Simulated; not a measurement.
# Si2H5Cl (SMILES [SiH3][SiH2]Cl): PBE-QIDH/cc-pVDZ

Aim: the energy change on altering one bond length of Si2H5Cl at PBE-QIDH/cc-pVDZ, from 2 runs. 

Program for the calculation: unnamed code.

59 further runs of the same task are left out: 59 set aside as unsound or not needed.

### 1 The system as given

The species is Si2H5Cl (8 atoms), meant as a singlet with charge 0. SMILES: `[SiH3][SiH2]Cl`. Geometry: relaxed at PBE0-D4/def2-TZVP.

Bond lengths: Si1–Si2 2.338 Å, Si2–Cl3 2.065 Å, Si1–H4 1.488 Å, Si1–H5 1.486 Å, Si1–H6 1.486 Å, Si2–H7 1.485 Å, Si2–H8 1.485 Å. Some angles: Si1–Si2–Cl3 108.7°, Si1–Si2–H7 111.9°, Si1–Si2–H8 111.8°, Cl3–Si2–H7 107.7°, Cl3–Si2–H8 107.7°, Si2–Si1–H4 109.6°, Si2–Si1–H5 109.6°, Si2–Si1–H6 109.6°, H7–Si2–H8 108.8°, H4–Si1–H5 109.3°.

### 2 A single-point energy at PBE-QIDH/cc-pVDZ

File run.yaml:

```yaml
crystal:
  periodic: [false, false, false]
  atoms:
    - {symbol: Si, position_ang: [-0.706500, 0.881800, -0.390300]}
    - {symbol: Si, position_ang: [0.573400, -0.938800, 0.325900]}
    - {symbol: Cl, position_ang: [2.431600, -0.252900, 0.908000]}
    - {symbol: H, position_ang: [-2.053000, 0.410100, -0.813000]}
    - {symbol: H, position_ang: [-0.034300, 1.540700, -1.540000]}
    - {symbol: H, position_ang: [-0.854500, 1.855700, 0.722100]}
    - {symbol: H, position_ang: [-0.041800, -1.622800, 1.491400]}
    - {symbol: H, position_ang: [0.777200, -1.930900, -0.759900]}
basis:
  gaussian: {orbitals: cc-pVDZ}
hamiltonian: {xc: {name: PBE-QIDH}}
correlation: {frozen_orbitals: {Cl: 5, H: 0, Si: 5}}
accuracy: high
output: {orbitals: {seedname: orbitals}}
```

Started as:

```console
$ dft run run.yaml --threads 1 --pin off --max-ram 3480MiB --events-out events.jsonl --progress --plain --runs-dir runs
```

What it wrote:

```text
Warning: RAYON_NUM_THREADS=1 ignored (pool sized by the plan → 1); use --threads N
Functional definition: PBE-QIDH
  name "PBE-QIDH"
  parameter a = 3^(-1/3)
  parameter c = 1/3
  exchange = (1 - a)*pbe_x + a*exact_x
  correlation = (1 - c)*pbe_c + c*(mp2_os + mp2_ss)
1853 factors; integrals over basis functions are off by at most 3.8e-9 eV
mean field evaluation 1: about -28337.5178 eV, gradient 1.1e1 eV
mean field evaluation 2: about -28337.5273 eV, gradient 1.1e1 eV
mean field evaluation 4: about -28338.0574 eV, gradient 1.4e0 eV
mean field evaluation 8: about -28338.0645 eV, gradient 5.4e-3 eV
mean field evaluation 16: about -28338.0645 eV, gradient 4.3e-7 eV
mean field -28338.06448849 eV, -1041.4046617220 hartree, gradient 2.2e-8 eV, S^2 0.000000; 0 other end points of the search recorded, 0 dependent functions left out
15 core orbitals not correlated: weight in the atoms' cores, before any rotation towards them, 1.000 or more for the frozen orbitals, at most 0.000 for the correlated occupied ones
reference -28338.06448957 eV, -1041.4046617618 hartree; 10, 10 occupied and 54, 54 virtual orbitals, 1853 factors
second order -10.52969992 eV of doubles, -0.00000000 eV of singles
Total energy: -28341.57438955 eV, -1041.5336482068 hartree
```

Run time: 10 s. Hardware: 1 thread of Arm Neoverse V1, shared host; peak memory 0.27 GiB.

### 3 The distorted shape at the same level

File in.yaml:

```yaml
crystal:
  periodic: [false, false, false]
  atoms:
    - {symbol: Si, position_ang: [-0.614201, 0.984421, -0.565162]}
    - {symbol: Si, position_ang: [0.665699, -0.836179, 0.151038]}
    - {symbol: Cl, position_ang: [2.523899, -0.150279, 0.733138]}
    - {symbol: H, position_ang: [-1.960701, 0.512721, -0.987862]}
    - {symbol: H, position_ang: [0.057999, 1.643321, -1.714862]}
    - {symbol: H, position_ang: [-0.762201, 1.958321, 0.547238]}
    - {symbol: H, position_ang: [-0.041800, -1.622800, 1.491400]}
    - {symbol: H, position_ang: [0.869499, -1.828279, -0.934762]}
basis:
  gaussian:
    orbitals: cc-pVDZ
hamiltonian:
  xc: {name: PBE-QIDH}
correlation:
  frozen_orbitals: {Cl: 5, H: 0, Si: 5}
accuracy: high
output:
  orbitals: {seedname: orbitals}
```

Started as:

```console
$ dft run in.yaml --threads 1 --pin off --max-ram 3480MiB --events-out events.jsonl --progress --plain --runs-dir runs
```

What it wrote:

```text
Warning: RAYON_NUM_THREADS=1 ignored (pool sized by the plan → 1); use --threads N
Functional definition: PBE-QIDH
  name "PBE-QIDH"
  parameter a = 3^(-1/3)
  parameter c = 1/3
  exchange = (1 - a)*pbe_x + a*exact_x
  correlation = (1 - c)*pbe_c + c*(mp2_os + mp2_ss)
1849 factors; integrals over basis functions are off by at most 3.9e-9 eV
mean field evaluation 1: about -28337.1422 eV, gradient 1.1e1 eV
mean field evaluation 2: about -28337.1513 eV, gradient 1.1e1 eV
mean field evaluation 4: about -28337.7057 eV, gradient 1.4e0 eV
mean field evaluation 8: about -28337.7133 eV, gradient 5.8e-3 eV
mean field evaluation 16: about -28337.7133 eV, gradient 5.3e-7 eV
mean field -28337.71332012 eV, -1041.3917565223 hartree, gradient 2.4e-8 eV, S^2 0.000000; 0 other end points of the search recorded, 0 dependent functions left out
15 core orbitals not correlated: weight in the atoms' cores, before any rotation towards them, 1.000 or more for the frozen orbitals, at most 0.000 for the correlated occupied ones
reference -28337.71332120 eV, -1041.3917565622 hartree; 10, 10 occupied and 54, 54 virtual orbitals, 1849 factors
second order -10.57353314 eV of doubles, -0.00000000 eV of singles
Total energy: -28341.23783225 eV, -1041.5212799541 hartree
```

Run time: 10 s. Hardware: 1 thread of Arm Neoverse V1, shared host; peak memory 0.27 GiB.

### 4 Results

Level: PBE-QIDH/cc-pVDZ, 15 core orbitals frozen.

| quantity | value |
| --- | --- |
| first shape: total energy | -1041.53365 Eh |
| first shape: HOMO energy (SCF part's orbitals) | -10.04 eV |
| first shape: LUMO energy (SCF part's orbitals) | 1.43 eV |
| first shape: HOMO–LUMO gap (SCF part's orbitals) | 11.47 eV |
| distorted shape: total energy | -1041.52128 Eh |
| distorted shape: HOMO energy (SCF part's orbitals) | -10.03 eV |
| distorted shape: LUMO energy (SCF part's orbitals) | 1.38 eV |
| distorted shape: HOMO–LUMO gap (SCF part's orbitals) | 11.41 eV |
| energy change with the Si2–H7 bond stretched from 1.485 to 1.708 Å | 0.337 eV |

With the Si2–H7 bond stretched from 1.485 to 1.708 Å the energy rises by 0.34 eV (7.8 kcal/mol). The first shape isn't relaxed at this level, so the change isn't measured from a minimum.
